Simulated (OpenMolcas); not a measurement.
# C2H2O2 (SMILES O=C1CO1) at CCSD(T)/def-SVP (fermi aufbau 1)

Wanted: the energy of C2H2O2. 

The results are computed with OpenMolcas 26.06.

2 further runs of the same task are left out: 2 set aside as unsound or not needed.

**1. Starting point**

C2H2O2 has 6 atoms, charge 0, and is taken as a singlet. As SMILES, `O=C1CO1`. Geometry: relaxed at GFN2-xTB.

Bond lengths: O1–C2 1.176 Å, C2–C3 1.450 Å, C2–O4 1.303 Å, C3–O4 1.473 Å, C3–H5 1.081 Å, C3–H6 1.081 Å. Angles: O1–C2–C3 151.6°, O1–C2–O4 143.9°, C3–C2–O4 64.4°, C2–C3–O4 52.9°, C2–O4–C3 62.6°, C2–C3–H5 120.6°, C2–C3–H6 120.5°, O4–C3–H5 113.8°, O4–C3–H6 113.8°, H5–C3–H6 117.0°.

**2. The energy at CCSD(T)/def-SVP (fermi aufbau 1)**

mol.xyz reads:

```xyz
6

O     -0.708770    -1.694020     0.695370
C     -0.377210    -0.733870     0.103650
C      0.311660     0.539620     0.020710
O     -0.445490    -0.131850    -1.050160
H      1.377300     0.577880    -0.155920
H     -0.157490     1.442240     0.386340
```

calc.inp reads:

```
* C2H2O2 CCSD(T)
>>> EXPORT MOLCAS_PRINT=2

&gateway
 coord = mol.xyz
 basis = def-SVP
 group = NoSym

&seward

&scf
 fermi = 1
 prorbitals = 1 2

&rasscf
 fileorb = $Project.ScfOrb
 spin = 1
 nactel = 0 0 0
 inactive = 15
 ras2 = 0
 outorbitals = Canonical
 orblisting = Nothing

&motra
 jobiph
 frozen = 4

&ccsdt
 cct
 triples = 2
 iterations = 50
 extrapolation = 5 4
```

Launch:

```bash
$ export MOLCAS_MEM=1860
$ pymolcas calc.inp > calc.log
```

The program printed:

```text
--- Start Module: gateway ---

                                              &GATEWAY

                       available to each process: 1.9 GB of memory, 1 thread

++    Symmetry information:
      ---------------------

                    Character Table for C1

                             E
                    a        1  x, y, xy, Rz, z, xz, Ry, yz, Rx, I
--

++    Basis set information:
      ----------------------

      Basis set label: O.DEF-SVP.........

      Electronic valence basis set:
      ------------------
      Associated Effective Charge   8.000000 au
      Associated Actual Charge      8.000000 au
      Nuclear Model: Point charge

      Shell  nPrim  nBasis  Cartesian Spherical Contaminant
         s       7       3        X
         p       4       2        X
         d       1       1                 X

      Basis set label: C.DEF-SVP.........

      Electronic valence basis set:
      ------------------
      Associated Effective Charge   6.000000 au
      Associated Actual Charge      6.000000 au
      Nuclear Model: Point charge

      Shell  nPrim  nBasis  Cartesian Spherical Contaminant
         s       7       3        X
         p       4       2        X
         d       1       1                 X

      Basis set label: O.DEF-SVP.........

      Electronic valence basis set:
      ------------------
      Associated Effective Charge   8.000000 au
      Associated Actual Charge      8.000000 au
      Nuclear Model: Point charge

      Shell  nPrim  nBasis  Cartesian Spherical Contaminant
         s       7       3        X
         p       4       2        X
         d       1       1                 X

      Basis set label: H.DEF-SVP.........

      Electronic valence basis set:
      ------------------
      Associated Effective Charge   1.000000 au
      Associated Actual Charge      1.000000 au
      Nuclear Model: Point charge

      Shell  nPrim  nBasis  Cartesian Spherical Contaminant
         s       4       2        X
         p       1       1        X
--

++    Molecular structure info:
      -------------------------

                    ************************************************
                    **** Cartesian Coordinates / bohr, angstrom ****
                    ************************************************

     Center  Label                x              y              z                     x              y              z
        1      O1              -1.339381      -3.201234       1.314059             -0.708770      -1.694020       0.695370
        2      C2              -0.712824      -1.386813       0.195870             -0.377210      -0.733870       0.103650
        3      C3               0.588952       1.019734       0.039136              0.311660       0.539620       0.020710
        4      O4              -0.841854      -0.249160      -1.984515             -0.445490      -0.131850      -1.050160
        5      H5               2.602720       1.092035      -0.294646              1.377300       0.577880      -0.155920
        6      H6              -0.297613       2.725439       0.730077             -0.157490       1.442240       0.386340

                    ***************************************
                    *    InterNuclear Distances / bohr    *
                    ***************************************

               1 O1            2 C2            3 C3            4 O4            5 H5            6 H6
    1 O1       0.000000
    2 C2       2.221496        0.000000
    3 C3       4.812532        2.740557        0.000000
    4 O4       4.454532        2.462718        2.784324        0.000000
    5 H5       6.046507        4.168708        2.042523        4.064425        0.000000
    6 H6       6.045805        4.167540        2.042749        4.063674        3.482814        0.000000

                    *******************************************
                    *    InterNuclear Distances / angstrom    *
                    *******************************************

               1 O1            2 C2            3 C3            4 O4            5 H5            6 H6
    1 O1       0.000000
    2 C2       1.175565        0.000000
    3 C3       2.546682        1.450241        0.000000
    4 O4       2.357237        1.303214        1.473401        0.000000
    5 H5       3.199674        2.205985        1.080856        2.150801        0.000000
    6 H6       3.199302        2.205367        1.080976        2.150404        1.843026        0.000000

                    **************************************
                    *    Valence Bond Angles / degree    *
                    **************************************
                          Atom centers                 Phi
                      1 O1       2 C2       3 C3       151.64
                      1 O1       2 C2       4 O4       143.92
                      3 C3       2 C2       4 O4        64.44
                      2 C2       3 C3       4 O4        52.94
                      2 C2       3 C3       5 H5       120.58
                      2 C2       3 C3       6 H6       120.51
                      4 O4       3 C3       5 H5       113.83
                      4 O4       3 C3       6 H6       113.79
                      5 H5       3 C3       6 H6       116.98
                      2 C2       4 O4       3 C3        62.62

[... 65 lines left out ...]
      Nuclear repulsion energy =  111.43860441
[... 41 lines left out ...]
++ Convergence information
                                   SCF        iterations: Energy and convergence statistics
[... 23 lines left out ...]
       Convergence after  15 Iterations
[... 3 lines left out ...]
 *                                             SCF/KS-DFT Program, Final results                                             *
 *                                                       Final Results                                                       *
[... 86 lines left out ...]
      Dipole Moment (debye):
[... 36 lines left out ...]
      Nuclear repulsion energy =  111.43860441
[... 68 lines left out ...]
                                         RASSCF iterations: Energy and convergence statistics
[... 8 lines left out ...]
      Convergence after  4 iterations
[... 2 lines left out ...]
      Natural orbitals and occupation numbers for root  1
[... 2 lines left out ...]
      *                                                    Final results                                                     *
[... 2 lines left out ...]
++    Final optimization conditions:
[... 3 lines left out ...]
      RASSCF energy for state  1                   -226.38825459
[... 9 lines left out ...]
      Final state energy(ies):
[... 2 lines left out ...]
::    RASSCF root number  1 Total energy:   -226.38825459
      Von Neumann Entropy (Root   1) = -0.00000
[... 28 lines left out ...]
      Dipole Moment (debye):
[... 12 lines left out ...]
      Natural orbitals for root   1 are written to the RASORB.1 file
      Spin density orbitals for root   1 are written to the SPDORB.1 file
[... 10 lines left out ...]
      *** WARNING: Default frozen orbitals is overwritten by user input.
[... 18 lines left out ...]
      Nuclear repulsion energy =  111.43860441
[... 31 lines left out ...]
      Symmetry species                           1
      Frozen orbitals                            4
      Deleted orbitals                           0

      Wave function specifications from previous RASSCF:
      --------------------------------------------------

      Number of closed shell electrons          30
      Number of electrons in active shells       0
      Max number of holes in RAS1 space          0
      Max number of electrons in RAS3 space      0
      Number of inactive orbitals               15
      Number of active orbitals                  0
      Number of secondary orbitals              51
      Spin quantum number                      0.0
      State symmetry                             1
      Number of configuration state fnc.         1
      Number of root(s) available                1
      CI root used                               1
      This is a closed shell RHF reference function

      Orbital specifications from previous RASSCF:
      --------------------------------------------

      Symmetry species                           1
      Frozen orbitals                            0
      Inactive orbitals                         15
      Active orbitals                            0
      Secondary orbitals                        51
      Deleted orbitals                           0
      Number of basis functions                 66

      SCF energy:   -226.38825459
      -----------

      Required WRK size-sum :              1278486

      Wave function specifications:
      -----------------------------

      Spin mutiplicity                           1
      State symmetry                             1

      Orbital specifications:
      -----------------------

      Symmetry species                           1
      Total no. of orbitals                     62
      No. of occupied orbitals with alpha spin  11
      No. of occupied orbitals with beta spin   11
      No. of virtual orbitals with alpha spin   51
      No. of virtual orbitals with beta spin    51

      Methods and options:
      --------------------

      Max no. of iterations                  50
      Type of denominators                  diagonal Fock matrix elements
      energy convergence criterium                0.00000010000000

 DIIS EXTRAPOLATION USED     : YES
 FIRST ITERATION OF EXT.     :  5
 EXTRAPOLATION CYCLE         :  4

 SPIN ADAPTATION             : NONE
 RST. INF. WILL BE SAVED IN  : RSTART
 PREFERENCE MATRIX MULT.     : NORMAL
 DENOMINATOR SHIFT FOR OCC.  :      0.00000
 DENOMINATOR SHIFT FOR VIRT. :      0.00000
 LEVEL OF OUTPUT PRINTING    : MINIMAL
 INPUT/OUTPUT HANDLING       : Standard SQ
 MATRIX OPERATIONS           : ESSL

  nProcs, myRank                    1                    0
  Basic Work space requirements    :              2094334
  Max Size            232498275
  Final Work space requirements    :              2405698
  Allocation of work space   : Done

      Iteration       Total enegy      Corr. energy      Difference
          1         -227.00957554      -0.62132095      -0.62132095
          2         -227.00124002      -0.61298543       0.00833552
          3         -227.02216631      -0.63391172      -0.02092629
[... 9 lines of this table left out ...]
         13         -227.02408732      -0.63583273      -0.00000001
      Convergence after                    14  Iterations

      Total energy (diff) :    -227.02408732      -0.00000001
      Correlation energy  :        -0.6358327324830
      Reference energy    :      -226.3882545866457
      E1aa   contribution :       0.00000000
      E1bb   contribution :       0.00000000
      E2aaaa contribution :      -0.07239049
      E2bbbb contribution :      -0.07239049
      E2abab contribution :      -0.49105176

 Five largest amplitudes of :T1aa
  SYMA   SYMB   SYMI   SYMJ     A      B      I      J     VALUE
    1      0      1      0      1      0      9      0     0.0378076366
    1      0      1      0      1      0      5      0    -0.0367609890
    1      0      1      0      6      0     11      0     0.0169644619
    1      0      1      0      4      0      5      0     0.0136758916
    1      0      1      0      3      0      8      0    -0.0129323826
 Euclidian norm is :     0.0781358747

 Five largest amplitudes of :T1bb
  SYMA   SYMB   SYMI   SYMJ     A      B      I      J     VALUE
    1      0      1      0      1      0      9      0     0.0378076366
    1      0      1      0      1      0      5      0    -0.0367609890
    1      0      1      0      6      0     11      0     0.0169644619
    1      0      1      0      4      0      5      0     0.0136758916
    1      0      1      0      3      0      8      0    -0.0129323826
 Euclidian norm is :     0.0781358747

 Five largest amplitudes of :T2aaaa
  SYMA   SYMB   SYMI   SYMJ     A      B      I      J     VALUE
    1      1      1      1      5      1     10      8     0.0150691078
    1      1      1      1      7      1     11     10    -0.0145053960
    1      1      1      1      6      1     11     10     0.0125223870
    1      1      1      1      6      1     11      9    -0.0112562704
    1      1      1      1      3      1     10      6     0.0088923740
 Euclidian norm is :     0.1362805563

 Five largest amplitudes of :T2bbbb
  SYMA   SYMB   SYMI   SYMJ     A      B      I      J     VALUE
    1      1      1      1      5      1     10      8     0.0150691078
    1      1      1      1      7      1     11     10    -0.0145053960
    1      1      1      1      6      1     11     10     0.0125223870
    1      1      1      1      6      1     11      9    -0.0112562704
    1      1      1      1      3      1     10      6     0.0088923740
 Euclidian norm is :     0.1362805563

 Five largest amplitudes of :T2abab
  SYMA   SYMB   SYMI   SYMJ     A      B      I      J     VALUE
    1      1      1      1      1      1     10     10    -0.0568372255
    1      1      1      1      1      1      9      9    -0.0343158203
    1      1      1      1      3      3      8      8    -0.0331598732
    1      1      1      1      6      6     11     11    -0.0234724091
    1      1      1      1      1      1      5      5    -0.0226546240
 Euclidian norm is :     0.4022616435

      Happy Landing!

  **********************************
   Triples Contribution Calculation
  **********************************

 NORB  62
 NOA   11
 NOB   11
 NVA   51
 NVB   51

 NUMBER OF IRREPS             :  1
 MULTIPLICITY                 :  1
 OVERALL SYMMETRY STATE       :  1
 METHOD                       : CCSD+T(CCSD)+<T3(1)WT1> = CCSD(T)
 TYPE OF DENOMINATOR          : DIAGONAL
 SPIN ADAPTATION             : NONE
 CCSD RESULTS LOAD FROM FILE : RSTART
 PREFERENCE MATRIX MULT.     : NORMAL
 DENOMINATOR SHIFT FOR OCC.  :  0.00000E+00
 DENOMINATOR SHIFT FOR VIRT. :  0.00000E+00
 LEVEL OF OUTPUT PRINTING    : MINIMAL
 INPUT/OUTPUT HANDLING       : Standard SQ
 MATRIX HANDLING             : ESSL
 IJ CYCLE SEGMENTED          : NO

  Work space requirements :              1729100
  Allocation of work space : Done
       CCSD     =      -227.0240873191287
       T3 corr. =        -0.0218281821647
       CCSD + T3=      -227.0459155012934
  T3 energy decomposition into spin parts
  Eaaa =  -5.7781112515706550E-004
  Eaab =  -1.0336279957173162E-002
  Eabb =  -1.0336279957173164E-002
  Ebbb =  -5.7781112515706539E-004

      Happy Landing!

--- Stop Module: ccsdt /rc=_RC_ALL_IS_WELL_ ---
--- Module ccsdt spent 14 seconds ---

.##################.
.# Happy landing! #.
.##################.

    Timing: Wall=19.09 User=17.11 System=1.91
```

It took 20 s on 1 thread of Arm Neoverse V1, shared host; peak memory 0.41 GiB.

**3. Summary of results**

Level: CCSD(T)/def-SVP (fermi aufbau 1), 4 core orbitals frozen.

| quantity | value |
| --- | --- |
| total energy | -227.04592 Eh |
| dipole moment (mean-field density) | 3.47 D |
| HOMO energy (Hartree–Fock orbitals) | -12.07 eV |
| LUMO energy (Hartree–Fock orbitals) | 4.65 eV |
| HOMO–LUMO gap (Hartree–Fock orbitals) | 16.72 eV |
| correlation energy (4 core orbitals frozen) | -657.7 mEh |
| (T) correction | -21.83 mEh |

What this shows: Mulliken charges of the mean-field density run from -0.41 on O4 to +0.47 on C2. The triples make up 3.3 % of the correlation energy.
